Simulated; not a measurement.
# Relaxing protactinium (body-centred tetragonal)

Theory: DFT, PBEsol, plane waves (420 eV) with PAW, scalar-relativistic. (PAW data from PBE, frozen cores regenerated.)

k-point mesh 13×13×11, Fermi-Dirac smearing 0.1 eV, no spin polarisation. The volume is held at 97.5 % of the element's usual volume; shape and atoms relax.

Starting structure:

```yaml
crystal:
  lattice:
    - [-1.94596, 1.94596, 1.60536]
    - [1.94596, -1.94596, 1.60536]
    - [1.94596, 1.94596, -1.60536]
  atoms:
    - { symbol: Pa, position: [0.00000, 0.00000, 0.00000] }
```

**Question.** What cell and pressure does it end with?

**Answer.** C2/m (spin ignored) with a = 3.912 Å, c = 3.178 Å (c/a = 0.812), at -3.5 GPa.

**Question.** How much energy does the relaxation gain?

**Answer.** 2.3 meV per atom.

The k-point mesh keeps fewer symmetry operations than the starting structure has, so the cell can leave it.

The PBEsol relaxation behind this needed 11 s of wall time on 4 threads (processor not recorded). The program was a development build.
